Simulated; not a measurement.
# CH6NSi with multiplicity 2: molecular dynamics

The plan is to follow the molecule's vibrations and see whether its bonds hold. The start is relaxed first. Runs: 150 steps of 0.5 fs at constant energy (fourth-order Milne integrator), with velocities drawn for 700 K; 150 steps of 0.5 fs at constant energy, with velocities drawn for 700 K. SMILES of the start: [CH2][SiH2]N.

Method: UKS PBE-D4/6-31G*.

## 1. Starting point

Bond lengths: C1–Si2 1.732 Å, Si2–N3 1.688 Å, C1–H4 1.033 Å, C1–H5 1.132 Å, Si2–H6 1.490 Å, Si2–H7 1.491 Å, N3–H8 1.074 Å, N3–H9 1.037 Å. Angles: C1–Si2–N3 106.4°, C1–Si2–H6 112.1°, C1–Si2–H7 112.5°, N3–Si2–H6 107.0°, N3–Si2–H7 108.5°, H6–Si2–H7 110.1°, Si2–C1–H4 121.9°, Si2–C1–H5 121.2°, H4–C1–H5 116.8°, Si2–N3–H8 105.5°, Si2–N3–H9 110.1°, H8–N3–H9 103.6°.

As a file:

```xyz
9

C    -0.8821    0.5379   -1.0451
Si    0.5330    0.1161   -0.1393
N     0.0496   -1.0423    0.9894
H    -1.4777   -0.1779   -1.4929
H    -1.1714    1.6194   -1.2098
H     1.0711    1.2735    0.6293
H     1.6037   -0.4740   -0.9932
H     0.9349   -1.2871    1.5464
H    -0.5726   -0.6119    1.6982
```

## 2. Preparing the start

File input.yaml:

```yaml
crystal:
  periodic: [false, false, false]
  atoms:
    - { symbol: C, position_ang: [-0.8821, 0.5379, -1.0451] }
    - { symbol: Si, position_ang: [0.533, 0.1161, -0.1393] }
    - { symbol: "N", position_ang: [0.0496, -1.0423, 0.9894] }
    - { symbol: H, position_ang: [-1.4777, -0.1779, -1.4929] }
    - { symbol: H, position_ang: [-1.1714, 1.6194, -1.2098] }
    - { symbol: H, position_ang: [1.0711, 1.2735, 0.6293] }
    - { symbol: H, position_ang: [1.6037, -0.474, -0.9932] }
    - { symbol: H, position_ang: [0.9349, -1.2871, 1.5464] }
    - { symbol: H, position_ang: [-0.5726, -0.6119, 1.6982] }
magnetization:
  spin_polarized: true
  initial_magnetization: 1
basis:
  gaussian: { orbitals: "6-31G*" }
hamiltonian:
  xc: pbe
  dispersion: d4
relax:
  f_tol: 0.02
  max_steps: 40
```

Launch:

```console
dft run input.yaml --threads 1 --pin off --max-ram 2048MiB --backend cpu --events-out ev --progress --plain --runs-dir out
```

The program printed, cut to the lines that bear on the results:

```text
Warning: RAYON_NUM_THREADS=1 ignored (pool sized by the plan → 1); use --threads N
[...]
Functional definition: PBE
[...]
821 factors; their error is unknown
[...]
mean field -10492.37324138 eV, -385.5876046346 hartree, gradient 1.1e-5 eV, S^2 0.752935; 0 other end points of the search recorded, 0 dependent functions left out
[...]
reference -10492.37326962 eV, -385.5876056725 hartree; 17, 16 occupied and 44, 45 virtual orbitals, 821 factors
relax step   1: F+E_penalty+E_count = -10492.51793335 eV  Δ(F+E_penalty+E_count) = +0.000e0 eV  max|allowed force component| = 3.811e0 eV/Å  Δτ_max = 0.0000 Å  (28 SCF iters, accepted)
[...]
relax step   7: F+E_penalty+E_count = -10493.11799628 eV  Δ(F+E_penalty+E_count) = -2.997e-4 eV  max|allowed force component| = 3.038e-2 eV/Å  Δτ_max = 0.0273 Å  (29 SCF iters, accepted)
[...]
relax step   8: F+E_penalty+E_count = -10493.11807244 eV  Δ(F+E_penalty+E_count) = -7.616e-5 eV  max|allowed force component| = 1.208e-2 eV/Å  Δτ_max = 0.0071 Å  (24 SCF iters, accepted)
821 factors; their error is unknown
mean field -10492.97770691 eV, -385.6098183332 hartree, gradient 2.1e-5 eV, S^2 0.753296; 1 other end points of the search recorded, 0 dependent functions left out
[...]
reference -10492.97773681 eV, -385.6098194322 hartree; 17, 16 occupied and 44, 45 virtual orbitals, 821 factors
Total energy: -10493.11810235 eV, -385.6149777703 hartree
Atom 0 at    -0.921442     0.618557    -1.097396 Å, force     0.001441     0.001895     0.002151 eV/Å
Atom 1 at     0.557867     0.198026    -0.063814 Å, force    -0.008803     0.002188     0.002764 eV/Å
Atom 2 at     0.120885    -1.045236     1.088084 Å, force    -0.006756    -0.005318     0.012076 eV/Å
Atom 3 at    -1.667558    -0.134424    -1.377699 Å, force    -0.001227    -0.000900    -0.001936 eV/Å
Atom 4 at    -1.101940     1.621685    -1.501115 Å, force     0.000489    -0.000191    -0.001524 eV/Å
Atom 5 at     1.097120     1.499340     0.487830 Å, force     0.001695     0.004450     0.000678 eV/Å
Atom 6 at     1.675301    -0.417369    -0.866144 Å, force     0.007479    -0.002131    -0.007133 eV/Å
Atom 7 at     0.887176    -1.579565     1.500657 Å, force     0.005204    -0.002674    -0.002120 eV/Å
Atom 8 at    -0.558908    -0.807313     1.812597 Å, force     0.000478     0.002681    -0.004956 eV/Å
Dipole moment:    -0.085804    -0.013365     0.211126 e Å
```

It took 25 s on 1 thread of Arm Neoverse V1, shared host; peak memory 0.15 GiB.

Relaxation path:

| step | energy from step 1 (eV) | largest force component (eV/Å) |
| --- | --- | --- |
| 1 | 0.0000 | 3.8109 |
| 2 | -0.4810 | 1.3212 |
| 3 | -0.5717 | 0.4890 |
| 4 | -0.5928 | 0.3833 |
| 5 | -0.5960 | 0.3114 |
| 6 | -0.5998 | 0.0369 |
| 7 | -0.6001 | 0.0304 |
| 8 | -0.6001 | 0.0121 |

Step 1 is the start.

After: Bond lengths: C1–Si2 1.853 Å, Si2–N3 1.750 Å, C1–H4 1.096 Å, C1–H5 1.096 Å, Si2–H6 1.513 Å, Si2–H7 1.507 Å, N3–H8 1.021 Å, N3–H9 1.022 Å. Angles: C1–Si2–N3 109.2°, C1–Si2–H6 107.0°, C1–Si2–H7 112.8°, N3–Si2–H6 117.4°, N3–Si2–H7 104.2°, H6–Si2–H7 106.3°, Si2–C1–H4 122.0°, Si2–C1–H5 123.0°, H4–C1–H5 115.0°, Si2–N3–H8 116.8°, Si2–N3–H9 117.9°, H8–N3–H9 109.6°.

## 3. Run 1

150 steps of 0.5 fs at constant energy (fourth-order milne integrator), with velocities drawn for 700 K, from the relaxed start.

File input.yaml:

```yaml
crystal:
  periodic: [false, false, false]
  atoms:
    - { symbol: C, position_ang: [-0.921442, 0.618557, -1.097396] }
    - { symbol: Si, position_ang: [0.557867, 0.198026, -0.063814] }
    - { symbol: "N", position_ang: [0.120885, -1.045236, 1.088084] }
    - { symbol: H, position_ang: [-1.667558, -0.134424, -1.377699] }
    - { symbol: H, position_ang: [-1.10194, 1.621685, -1.501115] }
    - { symbol: H, position_ang: [1.09712, 1.49934, 0.48783] }
    - { symbol: H, position_ang: [1.675301, -0.417369, -0.866144] }
    - { symbol: H, position_ang: [0.887176, -1.579565, 1.500657] }
    - { symbol: H, position_ang: [-0.558908, -0.807313, 1.812597] }
magnetization:
  spin_polarized: true
  initial_magnetization: 1
basis:
  gaussian: { orbitals: "6-31G*" }
hamiltonian:
  xc: pbe
  dispersion: d4
md:
  timestep: 0.5
  n_steps: 150
  ensemble: nve_milne
  temperature: 700.0
  initial_velocities: maxwell_boltzmann
  seed: 617236
```

Launch:

```console
dft run input.yaml --threads 1 --pin off --max-ram 2048MiB --backend cpu --events-out ev --progress --plain --runs-dir out
```

The program printed, cut to the lines that bear on the results:

```text
Warning: RAYON_NUM_THREADS=1 ignored (pool sized by the plan → 1); use --threads N
[...]
Functional definition: PBE
[...]
821 factors; their error is unknown
[...]
mean field -10492.97771114 eV, -385.6098184885 hartree, gradient 1.6e-5 eV, S^2 0.753296; 0 other end points of the search recorded, 0 dependent functions left out
[...]
reference -10492.97774103 eV, -385.6098195872 hartree; 17, 16 occupied and 44, 45 virtual orbitals, 821 factors
md step     0: t =     0.00 fs  T =   700.0 K  F+E_penalty+E_count = -10493.11807667 eV  E_kin = 0.633374 eV  conserved = -10492.48470267 eV  (29 SCF iters)
[...]
md step    18: t =     9.00 fs  T =   276.1 K  F+E_penalty+E_count = -10492.73470544 eV  E_kin = 0.249856 eV  conserved = -10492.48484949 eV  (29 SCF iters, 3 dispersion substeps)
[...]
md step    36: t =    18.00 fs  T =   401.4 K  F+E_penalty+E_count = -10492.84803792 eV  E_kin = 0.363233 eV  conserved = -10492.48480473 eV  (31 SCF iters, 3 dispersion substeps)
[...]
md step    54: t =    27.00 fs  T =   324.0 K  F+E_penalty+E_count = -10492.77789978 eV  E_kin = 0.293146 eV  conserved = -10492.48475423 eV  (31 SCF iters, 3 dispersion substeps)
[...]
md step    72: t =    36.00 fs  T =   339.6 K  F+E_penalty+E_count = -10492.79205373 eV  E_kin = 0.307288 eV  conserved = -10492.48476576 eV  (31 SCF iters, 3 dispersion substeps)
md step    73: t =    36.50 fs  T =   385.6 K  F+E_penalty+E_count = -10492.83360017 eV  E_kin = 0.348862 eV  conserved = -10492.48473802 eV  (31 SCF iters, 3 dispersion substeps)
md step    74: t =    37.00 fs  T =   428.0 K  F+E_penalty+E_count = -10492.87197559 eV  E_kin = 0.387225 eV  conserved = -10492.48475054 eV  (31 SCF iters, 3 dispersion substeps)
```

## 4. More of the same log: dynamics from the start

Output, continued, cut to the lines that bear on the results:

```text
md step    75: t =    37.50 fs  T =   457.7 K  F+E_penalty+E_count = -10492.89890639 eV  E_kin = 0.414139 eV  conserved = -10492.48476747 eV  (29 SCF iters, 3 dispersion substeps)
[...]
md step    94: t =    47.00 fs  T =   317.3 K  F+E_penalty+E_count = -10492.77180370 eV  E_kin = 0.287080 eV  conserved = -10492.48472356 eV  (29 SCF iters, 3 dispersion substeps)
[...]
md step   113: t =    56.50 fs  T =   388.7 K  F+E_penalty+E_count = -10492.83647406 eV  E_kin = 0.351684 eV  conserved = -10492.48478977 eV  (30 SCF iters, 3 dispersion substeps)
[...]
md step   132: t =    66.00 fs  T =   276.4 K  F+E_penalty+E_count = -10492.73488473 eV  E_kin = 0.250128 eV  conserved = -10492.48475707 eV  (30 SCF iters, 3 dispersion substeps)
[...]
Total energy: -10492.86049979 eV, -385.6055110511 hartree
Atom 0 at    -0.941511     0.612781    -1.187049 Å, force     1.570703    -0.126676    -0.098495 eV/Å
Atom 1 at     0.521272     0.146163    -0.063300 Å, force     0.732134     1.028922    -1.710963 eV/Å
Atom 2 at     0.247267    -0.955020     1.173549 Å, force    -1.504983    -2.188898     2.193715 eV/Å
Atom 3 at    -0.790195     0.706614    -2.275051 Å, force    -0.179433    -0.162468     0.108816 eV/Å
Atom 4 at    -1.757497     1.196951    -0.798906 Å, force    -0.726277     0.239017     0.271380 eV/Å
Atom 5 at     0.971578     1.340587     0.757506 Å, force     0.000953     0.057542    -0.318149 eV/Å
Atom 6 at     1.726020    -0.398421    -0.901400 Å, force    -0.824574     0.462179     0.214940 eV/Å
Atom 7 at    -0.330626    -1.820632     1.024963 Å, force     0.740583     0.884805     0.041641 eV/Å
Atom 8 at     0.014472    -0.582524     2.115358 Å, force     0.190895    -0.194422    -0.702886 eV/Å
Dipole moment:    -0.361311    -0.040373     0.112798 e Å
```

Run time: 6.6 min. Hardware: 1 thread of Arm Neoverse V1, shared host; peak memory 0.12 GiB.

## 5. Frames and traces

The trajectory, every 8 steps (energies from step 0):

| time (fs) | T (K) | potential energy change (meV/atom) | total energy change (meV/atom) |
| --- | --- | --- | --- |
| 0.0 | 700 | 0.0 | 0.00 |
| 4.0 | 476 | 22.6 | -0.01 |
| 8.0 | 263 | 43.9 | 0.00 |
| 12.0 | 243 | 45.9 | -0.01 |
| 16.0 | 401 | 30.1 | -0.01 |
| 20.0 | 483 | 21.9 | 0.00 |
| 24.0 | 418 | 28.3 | 0.00 |
| 28.0 | 282 | 42.0 | -0.01 |
| 32.0 | 327 | 37.5 | 0.00 |
| 36.0 | 340 | 36.2 | -0.01 |
| 40.0 | 381 | 32.1 | -0.01 |
| 44.0 | 349 | 35.3 | 0.00 |
| 48.0 | 324 | 37.8 | -0.01 |
| 52.0 | 346 | 35.6 | 0.00 |
| 56.0 | 362 | 34.0 | -0.01 |
| 60.0 | 444 | 25.7 | -0.01 |
| 64.0 | 422 | 27.9 | -0.01 |
| 68.0 | 298 | 40.4 | -0.01 |
| 72.0 | 301 | 40.1 | -0.01 |
| 75.0 | 415 | 28.6 | 0.00 |

time (fs), T (K) and a bar:
```
      0.0        700 ##############################
      3.5        470 ################
      6.5        371 ##########
     10.0        310 ######
     13.0        238 #
     16.5        409 ############
     19.5        452 ###############
     23.0        473 ################
     26.0        349 ########
     29.5        218 
     32.5        333 #######
     36.0        340 ########
     39.0        431 #############
     42.5        460 ###############
     45.5        265 ###
     49.0        272 ###
     52.0        346 ########
     55.5        348 ########
     58.5        464 ###############
     62.0        457 ###############
     65.0        341 ########
     68.5        315 ######
     71.5        310 ######
     75.0        415 ############
```

## 6. Snapshots as a file

Extended XYZ, with forces in eV/Å:

```xyz
9
time_fs=9.5 T=297 dE=0.3649
C    -0.911    0.601   -1.092    0.338    1.767    0.197
Si    0.559    0.213   -0.060    0.114   -0.845   -0.840
N     0.104   -1.073    1.118    0.218    1.284   -0.465
H    -1.483   -0.100   -1.639   -0.885   -1.063   -0.653
H    -1.117    1.669   -1.368    0.057   -0.695    0.202
H     0.984    1.654    0.200    0.316   -0.430    0.723
H     1.617   -0.384   -1.030   -0.314    0.120    0.666
H     0.747   -1.828    1.368    0.149    0.300    0.060
H    -0.330   -0.649    1.945    0.006   -0.438    0.109
9
time_fs=19.0 T=424 dE=0.2492
C    -0.921    0.592   -1.112    0.781    3.011    1.089
Si    0.554    0.206   -0.070   -0.859   -0.091    0.895
N     0.101   -1.035    1.130    0.539    0.020    0.306
H    -1.341   -0.075   -1.792   -1.036   -1.429   -1.341
H    -1.226    1.684   -1.235    0.110   -1.248    0.063
H     1.094    1.534    0.443   -0.092   -0.297    0.113
H     1.572   -0.398   -0.911    0.765   -0.475   -0.512
H     0.712   -1.859    1.213   -0.037    0.295   -0.299
H    -0.101   -0.756    2.099   -0.170    0.215   -0.314
9
time_fs=28.0 T=282 dE=0.3778
C    -0.921    0.614   -1.146    0.036    2.049    0.595
Si    0.541    0.187   -0.067    0.610   -0.154    0.138
N     0.120   -0.987    1.141    0.078   -0.795    0.051
H    -1.288   -0.081   -1.871   -0.352   -0.745   -0.652
H    -1.486    1.606   -1.150    0.720   -1.141    0.114
H     1.166    1.270    0.767   -0.139    0.600   -0.522
H     1.692   -0.525   -0.853   -0.746    0.490    0.164
H     0.726   -1.798    0.957   -0.437   -0.058    0.786
H     0.005   -0.748    2.140    0.229   -0.246   -0.676
9
time_fs=37.5 T=458 dE=0.2192
C    -0.901    0.657   -1.185   -0.413   -0.108    0.325
Si    0.533    0.172   -0.056    0.089    1.282   -0.330
N     0.142   -0.981    1.140    0.071   -1.603    1.702
H    -1.228   -0.116   -1.913    0.088    0.375    0.107
H    -1.679    1.446   -0.999    0.716   -0.490   -0.110
H     1.111    1.358    0.722   -0.231   -0.110   -0.462
H     1.578   -0.477   -0.885    0.242   -0.008   -0.383
H     0.558   -1.928    1.083   -0.356    0.547   -0.237
H     0.160   -0.722    2.141   -0.204    0.115   -0.612
9
time_fs=47.0 T=317 dE=0.3463
C    -0.873    0.674   -1.195   -0.591   -1.524   -0.531
Si    0.527    0.180   -0.060   -0.373   -0.793   -1.000
N     0.158   -1.027    1.187    0.252    1.006    0.025
H    -1.169   -0.041   -2.039    0.309    1.013    0.828
H    -1.692    1.313   -0.857   -0.129    0.262   -0.128
H     0.962    1.506    0.440    0.316    0.049    0.718
H     1.513   -0.358   -1.061    0.266   -0.096    0.234
H     0.279   -2.053    1.130    0.047    0.867    0.080
H     0.191   -0.610    2.129   -0.097   -0.784   -0.226
9
time_fs=56.0 T=362 dE=0.3061
C    -0.874    0.651   -1.178    0.133   -1.582   -2.177
Si    0.517    0.177   -0.085    0.773   -0.604    0.482
N     0.182   -1.010    1.221    0.144   -0.044    0.290
H    -1.094    0.222   -2.229    0.465    0.553    1.502
H    -1.645    1.281   -0.837   -1.269    1.072    0.540
H     0.954    1.498    0.552   -0.054   -0.535    0.116
H     1.617   -0.292   -1.071   -0.374    0.015    0.642
H     0.082   -2.040    1.103    0.108    1.018   -0.244
H     0.149   -0.785    2.241    0.073    0.108   -1.152
9
time_fs=65.5 T=302 dE=0.3598
C    -0.921    0.622   -1.178    1.692   -0.911   -1.782
Si    0.516    0.157   -0.092   -0.469    0.402    1.743
N     0.220   -0.959    1.218   -0.487   -1.408   -0.421
H    -0.900    0.517   -2.309   -0.100   -0.026    1.169
H    -1.644    1.292   -0.818   -1.437    1.001    0.617
H     0.966    1.266    0.812    0.032    0.590   -0.348
H     1.665   -0.316   -0.836    0.626   -0.335   -0.847
H    -0.104   -1.899    0.899    0.191    0.690    0.867
H     0.116   -0.786    2.234   -0.048   -0.002   -0.999
9
time_fs=75.0 T=415 dE=0.2576
C    -0.942    0.613   -1.187    1.571   -0.127   -0.099
Si    0.521    0.146   -0.063    0.732    1.029   -1.711
N     0.247   -0.955    1.173   -1.505   -2.189    2.194
H    -0.790    0.707   -2.275   -0.179   -0.163    0.109
H    -1.758    1.197   -0.799   -0.726    0.239    0.271
H     0.972    1.341    0.757    0.001    0.058   -0.318
H     1.726   -0.398   -0.901   -0.825    0.462    0.215
H    -0.331   -1.821    1.025    0.741    0.885    0.042
H     0.015   -0.583    2.115    0.191   -0.194   -0.703
```

Reading of run 1. The temperature starts at 700 K and averages 366 K in the second half, where it ranges from 222 to 468 K. About half is expected from a start at a minimum: kinetic energy passes into potential energy until both shares match. The total energy strays from its start by at most 0.04 meV/atom, 0.1 % of the mean kinetic energy, so a step of 0.5 fs is short enough over this time. The bonds all hold.

## 7. Run 2

150 steps of 0.5 fs at constant energy, with velocities drawn for 700 K, starting from the last frame of an earlier run, with new velocities.

File input.yaml:

```yaml
crystal:
  periodic: [false, false, false]
  atoms:
    - { symbol: C, position_ang: [-0.941511, 0.612781, -1.187049] }
    - { symbol: Si, position_ang: [0.521272, 0.146163, -0.0633] }
    - { symbol: "N", position_ang: [0.247267, -0.95502, 1.173549] }
    - { symbol: H, position_ang: [-0.790195, 0.706614, -2.275051] }
    - { symbol: H, position_ang: [-1.757497, 1.196951, -0.798906] }
    - { symbol: H, position_ang: [0.971578, 1.340587, 0.757506] }
    - { symbol: H, position_ang: [1.72602, -0.398421, -0.9014] }
    - { symbol: H, position_ang: [-0.330626, -1.820632, 1.024963] }
    - { symbol: H, position_ang: [0.014472, -0.582524, 2.115358] }
magnetization:
  spin_polarized: true
  initial_magnetization: 1
basis:
  gaussian: { orbitals: "6-31G*" }
hamiltonian:
  xc: pbe
  dispersion: d4
md:
  timestep: 0.5
  n_steps: 150
  ensemble: nve
  temperature: 700.0
  initial_velocities: maxwell_boltzmann
  seed: 67412
```

Launch:

```console
dft run input.yaml --threads 1 --pin off --max-ram 2048MiB --backend cpu --events-out ev --progress --plain --runs-dir out
```

The program printed, cut to the lines that bear on the results:

```text
Warning: RAYON_NUM_THREADS=1 ignored (pool sized by the plan → 1); use --threads N
[...]
Functional definition: PBE
[...]
821 factors; their error is unknown
[...]
mean field -10492.72122172 eV, -385.6003926765 hartree, gradient 5.5e-6 eV, S^2 0.753296; 0 other end points of the search recorded, 0 dependent functions left out
[...]
reference -10492.72125100 eV, -385.6003937522 hartree; 17, 16 occupied and 44, 45 virtual orbitals, 821 factors
md step     0: t =     0.00 fs  T =   700.0 K  F+E_penalty+E_count = -10492.86047293 eV  E_kin = 0.633374 eV  conserved = -10492.22709893 eV  (29 SCF iters)
[...]
md step    18: t =     9.00 fs  T =   595.1 K  F+E_penalty+E_count = -10492.76287685 eV  E_kin = 0.538432 eV  conserved = -10492.22444533 eV  (30 SCF iters, 3 dispersion substeps)
[...]
md step    36: t =    18.00 fs  T =   383.5 K  F+E_penalty+E_count = -10492.56935532 eV  E_kin = 0.347037 eV  conserved = -10492.22231880 eV  (32 SCF iters, 3 dispersion substeps)
[...]
md step    54: t =    27.00 fs  T =   485.5 K  F+E_penalty+E_count = -10492.66363626 eV  E_kin = 0.439299 eV  conserved = -10492.22433752 eV  (31 SCF iters, 3 dispersion substeps)
[...]
md step    72: t =    36.00 fs  T =   511.9 K  F+E_penalty+E_count = -10492.68844286 eV  E_kin = 0.463147 eV  conserved = -10492.22529587 eV  (31 SCF iters, 3 dispersion substeps)
md step    73: t =    36.50 fs  T =   531.9 K  F+E_penalty+E_count = -10492.70699607 eV  E_kin = 0.481288 eV  conserved = -10492.22570764 eV  (31 SCF iters, 3 dispersion substeps)
md step    74: t =    37.00 fs  T =   531.0 K  F+E_penalty+E_count = -10492.70587351 eV  E_kin = 0.480502 eV  conserved = -10492.22537156 eV  (31 SCF iters, 3 dispersion substeps)
```

## 8. The output, continued: dynamics from the last frame of an earlier run

The log, continued, cut to the lines that bear on the results:

```text
md step    75: t =    37.50 fs  T =   512.5 K  F+E_penalty+E_count = -10492.68842414 eV  E_kin = 0.463746 eV  conserved = -10492.22467836 eV  (32 SCF iters, 3 dispersion substeps)
[...]
md step    94: t =    47.00 fs  T =   586.0 K  F+E_penalty+E_count = -10492.75615328 eV  E_kin = 0.530248 eV  conserved = -10492.22590508 eV  (31 SCF iters, 3 dispersion substeps)
[...]
md step   113: t =    56.50 fs  T =   478.0 K  F+E_penalty+E_count = -10492.65505502 eV  E_kin = 0.432485 eV  conserved = -10492.22257009 eV  (31 SCF iters, 3 dispersion substeps)
[...]
md step   132: t =    66.00 fs  T =   455.5 K  F+E_penalty+E_count = -10492.63560198 eV  E_kin = 0.412156 eV  conserved = -10492.22344640 eV  (31 SCF iters, 3 dispersion substeps)
[...]
Total energy: -10492.75844968 eV, -385.6017607788 hartree
Atom 0 at    -0.972031     0.670579    -1.105748 Å, force     0.147966     0.706974     0.491171 eV/Å
Atom 1 at     0.589158     0.096702    -0.130637 Å, force     0.148494     0.143774    -0.965507 eV/Å
Atom 2 at     0.147073    -0.849887     1.228924 Å, force    -0.891200    -1.633579     1.614954 eV/Å
Atom 3 at    -1.401946     1.735474    -0.943105 Å, force     0.553614    -1.660676    -0.400924 eV/Å
Atom 4 at    -1.606838    -0.060732    -1.669454 Å, force     0.338341     0.631358     0.339436 eV/Å
Atom 5 at     1.323627     1.314869     0.407941 Å, force    -0.110205    -0.043708    -0.469886 eV/Å
Atom 6 at     1.595363    -0.856735    -0.917498 Å, force    -0.818221     0.862230     0.446482 eV/Å
Atom 7 at     0.479411    -1.847550     1.348614 Å, force    -0.680670     1.466836    -0.170556 eV/Å
Atom 8 at    -0.691370    -0.614285     1.833895 Å, force     1.311881    -0.473208    -0.885170 eV/Å
Dipole moment:    -0.277859    -0.173497     0.125404 e Å
```

Run time: 6.6 min. Hardware: 1 thread of Arm Neoverse V1, shared host; peak memory 0.12 GiB.

[end of part 1 of 2]
